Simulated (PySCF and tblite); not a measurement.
C4H9NO, numbered as in [CH3:1][CH:2]([CH3:3])[C:4]([NH2:5])=[O:6].

Conformers came from 90 starts (ETKDG and KDG, MMFF94s, GFN2-xTB); geometries are GFN2-xTB. Weights use PBE0-D3(BJ)/pcSseg-1 (IEF-PCM, chloroform) energies plus GFN2-xTB zero-point and thermal terms (modes under about 100 cm⁻¹ blended into free rotors). Symmetry numbers and mirror images are counted. Conformers within 3 kcal/mol (GFN2-xTB free energy) were kept, 6 at most. GIAO shieldings: PBE0/pcSseg-1 (IEF-PCM, chloroform). Shifts are against TMS (¹H), TMS (¹³C), NH3 (¹⁵N) at the same level. Run with PySCF (density fitting) and tblite.

Task: What shifts does this protocol give at 298.15 K under fast conformational exchange?

Result: ¹H: 2.24 (H2, 1H), 1.16 (H1/H3, 6H) ppm. ¹³C: 181.7 (C4), 39.2 (C2), 22.2 (C1/C3) ppm. ¹⁵N: 121.4 (N5) ppm.

Task: How do the conformers differ?

Result: Torsions listed: C1–C2–C4–O6, O6–C4–N5–H5. Of a mirror pair one member is shown.
```tsv
conformer	shape	weight %
1	31°, 1°	89.1
2	-118°, 180°	10.9
```

| signal | 1 | 2 | average |
| --- | --- | --- | --- |
| H1/H3 | 1.16 | 1.21 | 1.16 |
| H2 | 2.24 | 2.21 | 2.24 |
| C1/C3 | 22.1 | 23.4 | 22.2 |
| C2 | 38.7 | 43.0 | 39.2 |
| C4 | 181.6 | 182.1 | 181.7 |
| N5 | 122.1 | 115.0 | 121.4 |

Task: Which signal moves most, for its nucleus, between 200 and 400 K through the change of populations alone?

Result: C2: 39.0 ppm at 200 K, 39.1 ppm at 250 K, 39.2 ppm at 298.15 K, 39.3 ppm at 350 K, 39.3 ppm at 400 K.

Rotation about the C–N or B–N bond may be slow on the NMR time scale, and the averages treat it as fast. H on N, O and S are left out: they exchange, and hydrogen bonds move them by several ppm. Unscaled ¹⁵N shifts at such levels can be off by tens of ppm; differences between conformers or isomers are more reliable. Shifts are unscaled: against experiment ¹³C can be off by 15 ppm or more and ¹H by 0.8 ppm.


¹⁵N shifts are against a computed isolated NH3 molecule, about 20 ppm from the liquid.

Time and hardware: the run behind this (15 atoms in its input) took 82 s on one thread of Arm Neoverse V2. The host was shared with other jobs, which can slow a run.
